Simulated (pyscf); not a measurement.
Routes from O=Si(OH)–OH + HF

Candidate steps break at most two bonds and form at most two. Each was searched with GFN2-xTB (tblite) first. PySCF, gas phase, ωB97X-D3(BJ)/def2-SVP geometries. MP2 and CC: frozen core, UHF for open shells. ΔMP2 is the change of the MP2 total energy from the triple- to the quadruple-zeta basis. Energies: CCSD(T)/def2-TZVPP + ΔMP2(QZVPP), kJ/mol, from the separated reactants, singlet surface; ΔG‡ with ideal gas, 1 atm, RRHO with modes under 100 cm⁻¹ raised to 100, one conformer, R ln 2 for chiral ones without a mode under 150 cm⁻¹.

| products | type | ΔE‡ | ΔE | ΔG‡ 298 K | ΔG‡ 900 K | ν‡ (cm⁻¹) |
|---|---|---|---|---|---|---|
| O=Si(OH)–OH + HF | concerted two-bond exchange | -12.2 | 0.0 | – | – | 1096i |
| O=Si(OH)–F + H₂O | four-centre exchange | 10.1 | -6.2 | 46.4 | 128.7 | 633i |

A dash marks a saddle under its separated products, where this table gives no free-energy barrier. Row 1: On the reactant side the descent ends in a bound adduct, 69.0 kJ/mol under the separated species and 42.4 kJ/mol under the saddle at ωB97X-D3(BJ)/def2-TZVP. On the product side the descent ends in a bound adduct, 65.4 kJ/mol under the separated species and 38.8 kJ/mol under the saddle at ωB97X-D3(BJ)/def2-TZVP. Row 2: On the reactant side the descent ends in an adduct with a F–Si contact, 15.0 kJ/mol under the separated species and 15.5 kJ/mol under the saddle at ωB97X-D3(BJ)/def2-TZVP. On the product side the descent ends in an adduct with a O–Si contact, 111.9 kJ/mol under the separated species and 117.2 kJ/mol under the saddle at ωB97X-D3(BJ)/def2-TZVP. 

Plain bond fissions and candidates not yet searched are not listed, and one of them may be faster. Each barrier is that of the saddle found; lower ones may exist. The CCSD(T) − MP2 part came from the unnamed code, without density fitting, on the same reference.
